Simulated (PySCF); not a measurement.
Isomers of C4H4F2, one GFN2-xTB conformer each. Single-point energies are computed at PBE0/pcSseg-1 (PySCF, gas phase, no added dispersion term), electronic only.

```
        SMILES  GFN2-xTB relative energy (kcal/mol)
   FC1(F)C=CC1                                  0.0
C#C[C@@H](F)CF                                 16.9
 FC1=CC[C@H]1F                                  2.3
     CC#CC(F)F                                  6.5
   FCC1=C(F)C1                                 31.4
   C=C1CC1(F)F                                 10.2
   C#CC(C)(F)F                                 10.8
FCC1=C[C@@H]1F                                 25.2
     C#CCC(F)F                                  9.4
```

Conformers: `[CH:1]#[C:2][C@@H:3]([F:4])[CH2:5][F:6]` with C2–C3–C5–F6 155°; `[F:1][CH2:2][C:3]1=[C:4]([F:5])[CH2:6]1` with F1–C2–C3–C4 -1°; `[F:1][CH2:2][C:3]1=[CH:4][C@@H:5]1[F:6]` with F1–C2–C3–C4 -7°; `[CH:1]#[C:2][CH2:3][CH:4]([F:5])[F:6]` with C2–C3–C4–F5 170°.

Problem. What does PBE0/pcSseg-1 give for the same structures?

Solution. 
```json
{"SMILES": "FC1(F)C=CC1", "PBE0/pcSseg-1 E (Eh)": "-354.05368", "PBE0/pcSseg-1 (kcal/mol)": "0.0", "GFN2-xTB (kcal/mol)": "0.0", "point group": "Cs"}
{"SMILES": "FC1=CC[C@H]1F", "PBE0/pcSseg-1 E (Eh)": "-354.04168", "PBE0/pcSseg-1 (kcal/mol)": "7.5", "GFN2-xTB (kcal/mol)": "2.3", "point group": "C1"}
{"SMILES": "CC#CC(F)F", "PBE0/pcSseg-1 E (Eh)": "-354.03664", "PBE0/pcSseg-1 (kcal/mol)": "10.7", "GFN2-xTB (kcal/mol)": "6.5", "point group": "–"}
{"SMILES": "C#CCC(F)F", "PBE0/pcSseg-1 E (Eh)": "-354.03581", "PBE0/pcSseg-1 (kcal/mol)": "11.2", "GFN2-xTB (kcal/mol)": "9.4", "point group": "C1"}
{"SMILES": "C#CC(C)(F)F", "PBE0/pcSseg-1 E (Eh)": "-354.03342", "PBE0/pcSseg-1 (kcal/mol)": "12.7", "GFN2-xTB (kcal/mol)": "10.8", "point group": "Cs"}
{"SMILES": "C=C1CC1(F)F", "PBE0/pcSseg-1 E (Eh)": "-354.02653", "PBE0/pcSseg-1 (kcal/mol)": "17.0", "GFN2-xTB (kcal/mol)": "10.2", "point group": "Cs"}
{"SMILES": "C#C[C@@H](F)CF", "PBE0/pcSseg-1 E (Eh)": "-354.01405", "PBE0/pcSseg-1 (kcal/mol)": "24.9", "GFN2-xTB (kcal/mol)": "16.9", "point group": "C1"}
{"SMILES": "FCC1=C[C@@H]1F", "PBE0/pcSseg-1 E (Eh)": "-354.01025", "PBE0/pcSseg-1 (kcal/mol)": "27.3", "GFN2-xTB (kcal/mol)": "25.2", "point group": "C1"}
{"SMILES": "FCC1=C(F)C1", "PBE0/pcSseg-1 E (Eh)": "-353.99133", "PBE0/pcSseg-1 (kcal/mol)": "39.1", "GFN2-xTB (kcal/mol)": "31.4", "point group": "Cs"}
```

Both levels put the same isomer lowest; measured from each level's own lowest isomer, the values differ by up to 8.0 kcal/mol (C#C[C@@H](F)CF: 16.9 against 24.9). As drawn, the lowest has a four-membered ring and two fluorines on one carbon, which the highest lacks; the highest has a three-membered ring, which the lowest lacks. Neighbours under 2.5 kcal/mol apart (CC#CC(F)F and C#CCC(F)F; C#CCC(F)F and C#CC(C)(F)F; C#C[C@@H](F)CF and FCC1=C[C@@H]1F) can change places with a better method, another conformer or zero-point energy.

Problem. Which frontier levels, dipoles and rotational constants go with these structures?

Solution. 
| SMILES | HOMO (eV, PBE0/pcSseg-1) | LUMO (eV) | dipole (D) | A, B, C (MHz) |
| --- | --- | --- | --- | --- |
| FC1(F)C=CC1 | -8.24 | -0.52 | 2.52 | 6097, 3403, 3211 |
| FC1=CC[C@H]1F | -7.72 | -0.04 | 2.31 | 5295, 3643, 2336 |
| CC#CC(F)F | -8.24 | 0.33 | 3.17 | 9263, 1706, 1510 |
| C#CCC(F)F | -8.25 | 0.78 | 1.83 | 8596, 2090, 1797 |
| C#CC(C)(F)F | -8.79 | 0.11 | 2.49 | 5188, 2844, 2766 |
| C=C1CC1(F)F | -8.37 | -0.88 | 2.40 | 5733, 2868, 2774 |
| C#C[C@@H](F)CF | -8.49 | 0.12 | 2.47 | 6769, 2240, 1788 |
| FCC1=C[C@@H]1F | -8.33 | -0.30 | 1.38 | 9949, 1902, 1718 |
| FCC1=C(F)C1 | -7.24 | 0.50 | 2.37 | 6330, 2338, 1746 |

Cost: 9 timed runs behind this (PBE0/pcSseg-1 NMR shielding; inputs of 10 atoms) needed 7.6 to 47 s of wall time each (median 13 s), on one thread of Arm Neoverse V1 or Intel Xeon at 2.5 GHz (where recorded). Some hosts were shared with other jobs, which can slow a run.
